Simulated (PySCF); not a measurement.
# C₄H₄N₂: a tour of settings, part 2 of 2

PySCF 2.14.0. Atoms count from 0. The steps go on from the part before.

### 4 J couplings: wB97X/def2-SVP

What the job is given:

```
{"job": {"kind": "j", "xc": "wB97X", "basis": "def2-SVP"}, "charge": 0, "multiplicity": 1}
C     -2.167461     0.015065    -0.177224
N     -1.070313     0.605136     0.024139
C      0.085932    -0.124695     0.155799
C      1.248609     0.506832     0.375226
C      2.464501    -0.178097     0.517440
N      3.462147    -0.732935     0.634860
H     -3.059478     0.613995    -0.275436
H     -2.275413    -1.071742    -0.260446
H      0.041504    -1.214131     0.079574
H      1.278856     1.585225     0.448703
```

With the program's defaults for keys left out, this is: wB97X/def2-SVP indirect spin-spin coupling, non-relativistic, gas phase.

What it wrote:

```text
coarse grid: 8952 points
cycle   1  E = -263.8656243489  dE =  1.075e+00  |g| = 5.592e-01  |ddm| = 3.570e+00
cycle   2  E = -263.8329532086  dE =  3.267e-02  |g| = 7.535e-01  |ddm| = 1.086e+00
cycle   3  E = -263.9540301347  dE = -1.211e-01  |g| = 6.617e-02  |ddm| = 5.538e-01
cycle   4  E = -263.9548477430  dE = -8.176e-04  |g| = 4.652e-02  |ddm| = 1.053e-01
cycle   5  E = -263.9554028531  dE = -5.551e-04  |g| = 9.717e-03  |ddm| = 5.085e-02
cycle   6  E = -263.9554326121  dE = -2.976e-05  |g| = 3.532e-03  |ddm| = 1.615e-02
cycle   7  E = -263.9554372491  dE = -4.637e-06  |g| = 1.366e-03  |ddm| = 6.311e-03
final grid: 88304 points
cycle   8  E = -263.9926152261  dE = -4.144e-05  |g| = 4.457e-03  |ddm| = 2.064e-02
cycle   9  E = -263.9926145295  dE =  6.966e-07  |g| = 4.977e-03  |ddm| = 7.157e-03
cycle  10  E = -263.9926196177  dE = -5.088e-06  |g| = 7.644e-04  |ddm| = 3.811e-03
cycle  11  E = -263.9926197381  dE = -1.204e-07  |g| = 3.941e-04  |ddm| = 8.238e-04
cycle  12  E = -263.9926197765  dE = -3.847e-08  |g| = 6.746e-05  |ddm| = 4.489e-04
cycle  13  E = -263.9926197791  dE = -2.592e-09  |g| = 3.888e-05  |ddm| = 1.636e-04
cycle  14  E = -263.9926197799  dE = -7.465e-10  |g| = 1.654e-05  |ddm| = 7.670e-05
converged SCF energy = -263.9926197799

Indirect spin-spin couplings (Hz)
  i      j    bonds     total        FC       PSO       DSO        SD
  0 C    1 N    1    -47.662   -52.652     7.459    -0.052    -2.417
  0 C    2 C    2    -19.943   -19.931     0.069    -0.080         -
  0 C    3 C    3     30.755    30.153     0.715    -0.113         -
  0 C    4 C    4     -8.648    -8.614     0.022    -0.056         -
  0 C    5 N    5     -4.317    -3.315    -0.020     0.025    -1.006
  0 C    6 H    1    239.865   239.845    -0.633     0.653         -
  0 C    7 H    1    198.139   198.104    -0.668     0.703         -
  0 C    8 H    3     11.421    11.748    -0.262    -0.065         -
  0 C    9 H    4     -5.119    -5.154     0.420    -0.386         -
  1 N    2 C    1    -25.631   -25.832     1.693    -0.094    -1.398
  1 N    3 C    2     -8.611   -10.085     0.091     0.005     1.379
  1 N    4 C    3    -12.886   -12.603    -0.021     0.021    -0.283
  1 N    5 N    4     -1.607    -1.231     0.017    -0.012    -0.381
  1 N    6 H    2     -9.198   -10.613     1.308     0.218    -0.111
  1 N    7 H    2      5.673     4.208     1.268     0.270    -0.073
  1 N    8 H    2      2.522     2.005     0.339     0.164     0.014
  1 N    9 H    3     -6.109    -6.242     0.209    -0.046    -0.029
  2 C    3 C    1    212.929   221.427    -8.716     0.217         -
  2 C    4 C    2    -11.923   -12.129     0.198     0.008         -
  2 C    5 N    3     -9.587    -8.670     0.569     0.035    -1.521
  2 C    6 H    3     23.497    23.804     0.311    -0.618         -
  2 C    7 H    3     18.927    19.080    -0.158     0.005         -
  2 C    8 H    1    197.648   197.124    -0.471     0.996         -
  2 C    9 H    2    -14.518   -12.799    -1.320    -0.398         -
  3 C    4 C    1    192.782   194.594    -2.072     0.260         -
  3 C    5 N    2      6.286     4.448     0.387     0.072     1.379
  3 C    6 H    4     -4.802    -4.746     0.307    -0.364         -
  3 C    7 H    4     -4.444    -4.508     0.379    -0.314         -
  3 C    8 H    2      0.283     1.743    -1.058    -0.402         -
  3 C    9 H    1    218.030   217.148    -0.020     0.902         -
  4 C    5 N    1    -65.549   -60.443     0.504    -0.003    -5.607
  4 C    6 H    5      2.655     2.733     0.147    -0.224         -
  4 C    7 H    5      2.338     2.370     0.080    -0.112         -
  4 C    8 H    3      8.414     8.287    -0.014     0.141         -
  4 C    9 H    2     -6.774    -6.450    -0.127    -0.196         -
  5 N    6 H    6      0.922     0.862    -0.078     0.093     0.045
  5 N    7 H    6      0.851     0.814    -0.032     0.062     0.007
  5 N    8 H    4      1.614     1.422     0.115     0.070     0.007
  5 N    9 H    3     -4.248    -4.154    -0.387     0.225     0.068
  6 H    7 H    2      8.613     9.569     2.530    -3.486         -
  6 H    8 H    4     -2.107    -1.356     1.245    -1.996         -
  6 H    9 H    5      0.990     1.309     0.653    -0.972         -
  7 H    9 H    5      0.802     1.261     0.973    -1.431         -
  8 H    9 H    3      7.488     8.906     1.775    -3.192         -
```

Run time: 11 s. Hardware: 1 thread of Arm Neoverse V1, shared host; peak memory 0.54 GiB.

It converged, yet the result is unsound: the state lies near a triplet instability (lowest triplet Hessian root 0.045 Eh), which can inflate the couplings, so they are set aside. Its HOMO lies at -9.96 eV, against -7.91 eV in step 3 (PBE0/pcSseg-1), a different level, so the two don't compare directly.

### 5 Nuclear shieldings: BHandHLYP/aug-cc-pVDZ

Same as in step 4 but for these lines:

```diff
@@ -1,2 +1,2 @@
-{"job": {"kind": "j", "xc": "wB97X", "basis": "def2-SVP"}, "charge": 0, "multiplicity": 1}
+{"job": {"kind": "nmr", "xc": "BHandHLYP", "basis": "aug-cc-pVDZ", "pop": false, "scf": {"conv": 1e-11, "guess": "vsap"}}, "charge": 0, "multiplicity": 1}
 C     -2.167461     0.015065    -0.177224
```

With the program's defaults for keys left out, this is: GIAO BHandHLYP/aug-cc-pVDZ NMR shielding, non-relativistic, gas phase.

What it wrote:

```text
final grid: 88304 points
cycle   1  E = -263.0365931202  dE =  3.370e-01  |g| = 1.986e+00  |ddm| = 1.212e+01
cycle   2  E = -257.5571169014  dE =  5.479e+00  |g| = 4.078e+00  |ddm| = 1.055e+01
cycle   3  E = -263.8070821335  dE = -6.250e+00  |g| = 1.062e+00  |ddm| = 7.382e+00
cycle   4  E = -264.1159334318  dE = -3.089e-01  |g| = 3.380e-01  |ddm| = 2.381e+00
cycle   5  E = -264.1340350529  dE = -1.810e-02  |g| = 1.643e-01  |ddm| = 9.612e-01
cycle   6  E = -264.1401836515  dE = -6.149e-03  |g| = 6.055e-02  |ddm| = 3.987e-01
cycle   7  E = -264.1409529242  dE = -7.693e-04  |g| = 2.312e-02  |ddm| = 1.482e-01
cycle   8  E = -264.1411166947  dE = -1.638e-04  |g| = 4.186e-03  |ddm| = 7.116e-02
cycle   9  E = -264.1411225573  dE = -5.863e-06  |g| = 1.634e-03  |ddm| = 1.302e-02
cycle  10  E = -264.1411232592  dE = -7.019e-07  |g| = 3.454e-04  |ddm| = 4.286e-03
cycle  11  E = -264.1411232981  dE = -3.889e-08  |g| = 8.509e-05  |ddm| = 1.347e-03
cycle  12  E = -264.1411233017  dE = -3.611e-09  |g| = 1.741e-05  |ddm| = 3.616e-04
cycle  13  E = -264.1411233018  dE = -9.544e-11  |g| = 4.427e-06  |ddm| = 6.313e-05
cycle  14  E = -264.1411233018  dE = -1.046e-11  |g| = 2.082e-06  |ddm| = 1.435e-05
cycle  15  E = -264.1411233018  dE =  4.547e-13  |g| = 5.494e-07  |ddm| = 6.030e-06
converged SCF energy = -264.1411233018

GIAO shielding tensors (ppm)
atom      isotropic    diamagn.    paramagn.     s11        s22        s33       span
  0 C       39.741     236.826    -197.085    -53.547     32.603    140.166    193.713
  1 N      -95.288     274.467    -369.755   -414.649   -135.290    264.077    678.726
  2 C       37.421     231.912    -194.490    -75.105     62.734    124.635    199.739
  3 C       92.701     220.335    -127.635     -5.341    114.402    169.042    174.383
  4 C       83.840     270.303    -186.463    -24.378    -23.236    299.135    323.513
  5 N      -24.647     320.294    -344.941   -160.852   -145.197    232.107    392.959
  6 H       24.373      35.466     -11.093     23.423     23.573     26.123      2.701
  7 H       23.998      35.316     -11.318     21.335     24.147     26.513      5.179
  8 H       24.194      38.654     -14.461     20.369     24.256     27.956      7.587
  9 H       25.791      32.539      -6.748     23.596     25.793     27.985      4.389
```

Run time: 15 s. Hardware: 1 thread of Arm Neoverse V1, shared host; peak memory 0.83 GiB.

In short: δ C2 160.0, C0 157.7, C4 113.6, C3 104.8, H7 8.08, H8 7.88 ppm.

### 6 NMR shieldings: PBE0/pcSseg-1

Same as in step 5 but for these lines:

```diff
@@ -1,2 +1,2 @@
-{"job": {"kind": "nmr", "xc": "BHandHLYP", "basis": "aug-cc-pVDZ", "pop": false, "scf": {"conv": 1e-11, "guess": "vsap"}}, "charge": 0, "multiplicity": 1}
+{"job": {"kind": "nmr", "xc": "PBE0", "basis": "pcSseg-1", "pop": false, "scf": {"damp": 0.3}}, "charge": 0, "multiplicity": 1}
 C     -2.167461     0.015065    -0.177224
```

Level: GIAO PBE0/pcSseg-1 NMR shielding, non-relativistic, gas phase.

What it wrote:

```text
damping 0.30 in the first 6 cycles
final grid: 88304 points
cycle   1  E = -263.8754665647  dE =  9.196e-01  |g| = 4.295e-01  |ddm| = 3.023e+00
cycle   2  E = -263.8561686172  dE =  1.930e-02  |g| = 5.547e-01  |ddm| = 8.241e-01
cycle   3  E = -263.8097656636  dE =  4.640e-02  |g| = 7.293e-01  |ddm| = 8.614e-01
cycle   4  E = -263.7194960435  dE =  9.027e-02  |g| = 9.428e-01  |ddm| = 1.212e+00
cycle   5  E = -263.5910170541  dE =  1.285e-01  |g| = 1.246e+00  |ddm| = 1.483e+00
cycle   6  E = -259.8675732843  dE =  3.723e+00  |g| = 2.993e+00  |ddm| = 2.923e+00
cycle   7  E = -222.9473673877  dE =  3.692e+01  |g| = 1.061e+01  |ddm| = 2.497e+01
cycle   8  E = -260.4647413090  dE = -3.752e+01  |g| = 3.955e+00  |ddm| = 2.394e+01
cycle   9  E = -259.6191905290  dE =  8.456e-01  |g| = 3.173e+00  |ddm| = 3.673e+00
cycle  10  E = -263.3978152775  dE = -3.779e+00  |g| = 1.432e+00  |ddm| = 3.261e+00
cycle  11  E = -263.8829712987  dE = -4.852e-01  |g| = 4.359e-01  |ddm| = 9.517e-01
cycle  12  E = -263.9168656781  dE = -3.389e-02  |g| = 1.721e-01  |ddm| = 2.734e-01
cycle  13  E = -263.9225917159  dE = -5.726e-03  |g| = 8.401e-02  |ddm| = 1.446e-01
cycle  14  E = -263.9241631659  dE = -1.571e-03  |g| = 2.360e-02  |ddm| = 6.364e-02
cycle  15  E = -263.9242762251  dE = -1.131e-04  |g| = 1.052e-02  |ddm| = 2.326e-02
cycle  16  E = -263.9243006840  dE = -2.446e-05  |g| = 2.789e-03  |ddm| = 8.906e-03
cycle  17  E = -263.9243028474  dE = -2.163e-06  |g| = 1.873e-04  |ddm| = 2.997e-03
cycle  18  E = -263.9243028552  dE = -7.838e-09  |g| = 1.112e-04  |ddm| = 3.228e-04
cycle  19  E = -263.9243028582  dE = -2.988e-09  |g| = 2.852e-05  |ddm| = 1.040e-04
cycle  20  E = -263.9243028584  dE = -1.859e-10  |g| = 1.274e-05  |ddm| = 3.004e-05
converged SCF energy = -263.9243028584

GIAO shielding tensors (ppm)
atom      isotropic    diamagn.    paramagn.     s11        s22        s33       span
  0 C       22.557     253.428    -230.871    -66.591     12.133    122.129    188.720
  1 N     -128.279     326.316    -454.595   -478.017   -165.640    258.821    736.838
  2 C       20.508     253.441    -232.933    -92.617     45.674    108.468    201.085
  3 C       74.948     252.900    -177.951    -23.223     92.667    155.401    178.624
  4 C       64.763     259.031    -194.269    -49.670    -48.514    292.472    342.142
  5 N      -64.007     339.541    -403.548   -208.747   -201.293    218.019    426.766
  6 H       24.181      28.592      -4.411     23.065     23.529     25.950      2.884
  7 H       23.929      30.177      -6.248     21.357     24.260     26.171      4.815
  8 H       24.266      32.170      -7.904     20.836     24.375     27.587      6.750
  9 H       25.602      28.955      -3.353     23.229     25.964     27.612      4.383
```

It took 8.2 s on 1 thread of Arm Neoverse V1, shared host; peak memory 0.56 GiB.

Key values: δ C2 166.4, C0 164.4, C4 122.2, C3 112.0, H7 7.79, H6 7.54 ppm.

### 7 Summary of results

The summary covers parts 1 to 2.

```
                                                                  quantity                                            value
                                    ¹³C shifts against TMS (PBE0/pcSseg-1)                   166.4, 164.4, 122.2, 112.0 ppm
                                     ¹H shifts against TMS (PBE0/pcSseg-1)                       7.79, 7.54, 7.45, 6.12 ppm
                                    ¹⁵N shifts against NH3 (PBE0/pcSseg-1)                                 396.0, 331.7 ppm
potential on the surface of density 0.002 e/bohr³, 1st and 99th percentile                               -1.75 V and 1.43 V
                                             property runs in this session  5, of which 0 failed and 2 gave unsound results
```

In words: Single values in the summary come from the first sound run of each kind (PBE0/pcSseg-1), which need not be the best level. At PBE0/pcSseg-1: Shielding is most anisotropic at N1 (span 737 ppm, paramagnetic term -455 ppm). At PBE0/pcSseg-1, counted by nearest atom on the grid, the HOMO lies on C3 25 %; N5 20 %, the LUMO on C0 24 %; C2, C3 about 17 % each.
